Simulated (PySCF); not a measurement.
Stepwise substitution at one centre (B Cl-CH3). Gas-phase values, no solvent. Strings in code marks are SMILES.

Computed with PySCF with PBE-D3(BJ)/def2-TZVP // PBE0-D4/def2-TZVP. All candidates: neutral, multiplicity 1. Excitations are Tamm–Dancoff values on a coarser integration grid. The basis has no diffuse functions, so Rydberg states are missing or too high.

```json
{
  "S1 excitation (TDA)": "6.12 eV",
  "brightest of the four lowest singlets (TDA)": "7.30 eV",
  "HOMO–LUMO gap": "5.95 eV"
}
```

Problem. Name which member has these values.
(A) `CB(Cl)Cl`
(B) `CB(C)C`
(C) `ClB(Cl)Cl`

Solution. B, `CB(C)C`. The others give `ClB(Cl)Cl`: 5.12 eV, 6.71 eV, 5.04 eV; `CB(Cl)Cl`: 5.41 eV, 6.73 eV, 5.33 eV
